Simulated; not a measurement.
Relaxation of BH3 (intended: SMILES B; bond B1-H2 stretched by 0.9 A). Method: frozen-core CCSD(T)/def2-TZVP, restricted as run.

Input:
```yaml
crystal:
  periodic: [false, false, false]
  atoms:
    - { symbol: B, position_ang: [0.2178, 0.0148, 0.0548] }
    - { symbol: H, position_ang: [-1.7793, -0.1222, -0.4481] }
    - { symbol: H, position_ang: [0.624, -0.5562, 0.9843] }
    - { symbol: H, position_ang: [0.9374, 0.6635, -0.5911] }
basis:
  gaussian: { orbitals: def2-TZVP }
correlation:
  method: ccsd_t
scf:
  omitted_lower_state_checks: [cluster_reference, increment]
magnetization:
  spin_polarized: false
relax:
  f_tol: 0.004
  max_steps: 150
  escape_saddle: false
```

Output:

```
[...]
integrals: 0.01 GiB planned
376 factors; integrals over basis functions are off by at most 5.3e-4 eV
mean field: 0.05 GiB planned
mean field -717.62064687 eV, -26.3720723518 hartree, gradient 9.9e-6 eV, S^2 0.000000; 0 other end points of the search recorded, 0 dependent functions left out
1 core orbitals not correlated
reference -717.62064687 eV, -26.3720723518 hartree; 3, 3 occupied and 45, 45 virtual orbitals, 376 factors
densities: 0.09 GiB planned
second order -2.91135995 eV of doubles, -0.00000000 eV of singles
coupled cluster: 0.08 GiB planned
cycle   1  -3.39389682 eV  change   -4.8e-1 eV  update   4.9e-2  0.01 s
cycle   2  -3.57461325 eV  change   -1.8e-1 eV  update   1.7e-2  0.01 s
cycle   3  -3.58117428 eV  change   -6.6e-3 eV  update   3.2e-3  0.01 s
cycle   4  -3.58074056 eV  change    4.3e-4 eV  update   7.5e-4  0.00 s
cycle   5  -3.58054339 eV  change    2.0e-4 eV  update   2.1e-4  0.01 s
cycle   6  -3.58056394 eV  change   -2.1e-5 eV  update   5.3e-5  0.00 s
cycle   7  -3.58057291 eV  change   -9.0e-6 eV  update   1.4e-5  0.00 s
cycle   8  -3.58057272 eV  change    1.8e-7 eV  update   3.6e-6  0.00 s
perturbative tasks: 0 of 10
perturbative correction -0.07234846 eV, -0.0026587570 hartree
the calculation of the forces begins
relax step   3: F+E_penalty+E_count = -721.27356806 eV  Δ(F+E_penalty+E_count) = -1.109e0 eV  max|allowed force component| = 3.460e0 eV/Å  Δτ_max = 0.1939 Å  (31 SCF iters, accepted)
these checks for a lower state are left out or cut short: starts, cluster_reference, orbital_swaps, neighbouring_geometries, increment
integrals: 0.01 GiB planned
376 factors; integrals over basis functions are off by at most 8.9e-4 eV
mean field: 0.05 GiB planned
mean field evaluation 32: about -718.3271 eV, gradient 1.1e-1 eV
mean field -718.32719836 eV, -26.3980376401 hartree, gradient 1.4e-6 eV, S^2 0.000000; 0 other end points of the search recorded, 0 dependent functions left out
1 core orbitals not correlated
reference -718.32719836 eV, -26.3980376401 hartree; 3, 3 occupied and 45, 45 virtual orbitals, 376 factors
densities: 0.09 GiB planned
second order -2.88519549 eV of doubles, -0.00000000 eV of singles
coupled cluster: 0.08 GiB planned
cycle   1  -3.35749276 eV  change   -4.7e-1 eV  update   4.4e-2  0.01 s
cycle   2  -3.51671377 eV  change   -1.6e-1 eV  update   1.4e-2  0.01 s
cycle   3  -3.52049700 eV  change   -3.8e-3 eV  update   2.3e-3  0.01 s
cycle   4  -3.52014614 eV  change    3.5e-4 eV  update   5.3e-4  0.01 s
cycle   5  -3.51998466 eV  change    1.6e-4 eV  update   1.5e-4  0.00 s
cycle   6  -3.51999365 eV  change   -9.0e-6 eV  update   4.2e-5  0.00 s
cycle   7  -3.52000229 eV  change   -8.6e-6 eV  update   1.1e-5  0.00 s
cycle   8  -3.52000193 eV  change    3.7e-7 eV  update   2.9e-6  0.00 s
perturbative tasks: 0 of 10
perturbative correction -0.06406317 eV, -0.0023542779 hartree
the calculation of the forces begins
relax step   4: F+E_penalty+E_count = -721.91126345 eV  Δ(F+E_penalty+E_count) = -6.377e-1 eV  max|allowed force component| = 1.317e0 eV/Å  Δτ_max = 0.2000 Å  (30 SCF iters, accepted)
these checks for a lower state are left out or cut short: starts, cluster_reference, orbital_swaps, neighbouring_geometries, increment
integrals: 0.01 GiB planned
376 factors; integrals over basis functions are off by at most 9.7e-4 eV
mean field: 0.05 GiB planned
mean field -718.38498356 eV, -26.4001612072 hartree, gradient 1.5e-6 eV, S^2 0.000000; 0 other end points of the search recorded, 0 dependent functions left out
1 core orbitals not correlated
reference -718.38498356 eV, -26.4001612072 hartree; 3, 3 occupied and 45, 45 virtual orbitals, 376 factors
densities: 0.09 GiB planned
second order -2.88341891 eV of doubles, -0.00000000 eV of singles
coupled cluster: 0.08 GiB planned
cycle   1  -3.35447500 eV  change   -4.7e-1 eV  update   4.4e-2  0.01 s
cycle   2  -3.51114043 eV  change   -1.6e-1 eV  update   1.4e-2  0.01 s
cycle   3  -3.51462945 eV  change   -3.5e-3 eV  update   2.3e-3  0.00 s
cycle   4  -3.51428472 eV  change    3.4e-4 eV  update   5.0e-4  0.00 s
cycle   5  -3.51412731 eV  change    1.6e-4 eV  update   1.5e-4  0.00 s
cycle   6  -3.51413431 eV  change   -7.0e-6 eV  update   4.0e-5  0.01 s
cycle   7  -3.51414282 eV  change   -8.5e-6 eV  update   1.1e-5  0.00 s
cycle   8  -3.51414241 eV  change    4.0e-7 eV  update   2.9e-6  0.00 s
perturbative tasks: 0 of 10
perturbative correction -0.06307299 eV, -0.0023178896 hartree
the calculation of the forces begins
relax step   5: F+E_penalty+E_count = -721.96219897 eV  Δ(F+E_penalty+E_count) = -5.094e-2 eV  max|allowed force component| = 2.921e-2 eV/Å  Δτ_max = 0.0538 Å  (28 SCF iters, accepted)
these checks for a lower state are left out or cut short: starts, cluster_reference, orbital_swaps, neighbouring_geometries, increment
integrals: 0.01 GiB planned
376 factors; integrals over basis functions are off by at most 9.7e-4 eV
mean field: 0.05 GiB planned
mean field -718.38542798 eV, -26.4001775392 hartree, gradient 4.6e-7 eV, S^2 0.000000; 0 other end points of the search recorded, 0 dependent functions left out
1 core orbitals not correlated
reference -718.38542798 eV, -26.4001775392 hartree; 3, 3 occupied and 45, 45 virtual orbitals, 376 factors
densities: 0.09 GiB planned
second order -2.88333398 eV of doubles, -0.00000000 eV of singles
coupled cluster: 0.08 GiB planned
cycle   1  -3.35432113 eV  change   -4.7e-1 eV  update   4.4e-2  0.01 s
cycle   2  -3.51084900 eV  change   -1.6e-1 eV  update   1.4e-2  0.01 s
cycle   3  -3.51432140 eV  change   -3.5e-3 eV  update   2.3e-3  0.00 s
cycle   4  -3.51397635 eV  change    3.5e-4 eV  update   5.0e-4  0.00 s
cycle   5  -3.51381910 eV  change    1.6e-4 eV  update   1.5e-4  0.00 s
cycle   6  -3.51382596 eV  change   -6.9e-6 eV  update   4.0e-5  0.00 s
cycle   7  -3.51383467 eV  change   -8.7e-6 eV  update   1.1e-5  0.00 s
cycle   8  -3.51383418 eV  change    4.9e-7 eV  update   2.9e-6  0.00 s
perturbative tasks: 0 of 10
perturbative correction -0.06301392 eV, -0.0023157187 hartree
the calculation of the forces begins
relax step   6: F+E_penalty+E_count = -721.96227608 eV  Δ(F+E_penalty+E_count) = -7.712e-5 eV  max|allowed force component| = 2.853e-3 eV/Å  Δτ_max = 0.0017 Å  (22 SCF iters, accepted)
these checks for a lower state are left out or cut short: cluster_reference, increment
integrals: 0.01 GiB planned
376 factors; integrals over basis functions are off by at most 9.7e-4 eV
mean field: 0.05 GiB planned
mean field evaluation 64: about -718.3854 eV, gradient 1.6e-6 eV
mean field -718.38542798 eV, -26.4001775392 hartree, gradient 4.6e-7 eV, S^2 0.000000; 1 other end points of the search recorded, 0 dependent functions left out
1 core orbitals not correlated
reference -718.38542798 eV, -26.4001775392 hartree; 3, 3 occupied and 45, 45 virtual orbitals, 376 factors
densities: 0.09 GiB planned
second order -2.88333398 eV of doubles, -0.00000000 eV of singles
coupled cluster: 0.08 GiB planned
cycle   1  -3.35432113 eV  change   -4.7e-1 eV  update   4.4e-2  0.01 s
cycle   2  -3.51084900 eV  change   -1.6e-1 eV  update   1.4e-2  0.01 s
cycle   3  -3.51432140 eV  change   -3.5e-3 eV  update   2.3e-3  0.01 s
cycle   4  -3.51397635 eV  change    3.5e-4 eV  update   5.0e-4  0.01 s
cycle   5  -3.51381910 eV  change    1.6e-4 eV  update   1.5e-4  0.01 s
cycle   6  -3.51382595 eV  change   -6.9e-6 eV  update   4.0e-5  0.00 s
cycle   7  -3.51383468 eV  change   -8.7e-6 eV  update   1.1e-5  0.00 s
cycle   8  -3.51383419 eV  change    4.9e-7 eV  update   2.8e-6  0.00 s
perturbative tasks: 0 of 10
perturbative correction -0.06301392 eV, -0.0023157188 hartree
the calculation of the forces begins
Total energy: -721.96227609 eV, -26.5316242828 hartree
Atom 0 at    -0.000039    -0.000017    -0.000022 Å, force     0.000410    -0.000106    -0.000004 eV/Å
Atom 1 at    -1.154420    -0.079249    -0.290820 Å, force     0.002853     0.000241     0.000754 eV/Å
Atom 2 at     0.416750    -0.585256     0.952473 Å, force    -0.001211     0.001569    -0.002488 eV/Å
Atom 3 at     0.737609     0.664422    -0.661731 Å, force    -0.002051    -0.001703     0.001738 eV/Å
Dipole moment:    -0.000007     0.000005     0.000002 e Å
Checks for a lower state left out: cluster_reference, increment
```

Vibrations at the relaxed geometry, end of the output:

```
cycle   4  -3.51377204 eV  change    3.5e-4 eV  update   5.0e-4  0.01 s
cycle   5  -3.51361511 eV  change    1.6e-4 eV  update   1.5e-4  0.01 s
cycle   6  -3.51362209 eV  change   -7.0e-6 eV  update   4.0e-5  0.01 s
cycle   7  -3.51363065 eV  change   -8.6e-6 eV  update   1.1e-5  0.01 s
cycle   8  -3.51363000 eV  change    6.5e-7 eV  update   2.8e-6  0.01 s
perturbative tasks: 0 of 10
perturbative correction -0.06297463 eV, -0.0023142749 hartree
the calculation of the forces begins
Total energy: -721.96227423 eV, -26.5316242142 hartree
Atom 0 at    -0.000039    -0.000017    -0.000022 Å, force     0.000416    -0.000107    -0.000001 eV/Å
Atom 1 at    -1.154420    -0.079249    -0.290820 Å, force     0.002848     0.000241     0.000753 eV/Å
Atom 2 at     0.416750    -0.585256     0.952473 Å, force    -0.001212     0.001570    -0.002490 eV/Å
Atom 3 at     0.737609     0.664422    -0.661731 Å, force    -0.002052    -0.001703     0.001738 eV/Å
Dipole moment:    -0.000007     0.000005     0.000002 e Å
Vibrations: 1162.79 1210.75 1210.78 2570.63 2708.68 2708.75 cm⁻¹, zero-point energy 0.717397 eV
Checks for a lower state left out: cluster_reference, increment
```

Outcome: the intended bonds are there; minimum. Bonds are judged by distance (1.2 times the sum of covalent radii, 1.32 for bridging hydrogen, 1.5 where pieces are held stiffly; atoms across a flat four-ring of two O, N, S or halogen bridges, and doubly bridged s-block atoms, are not joined).
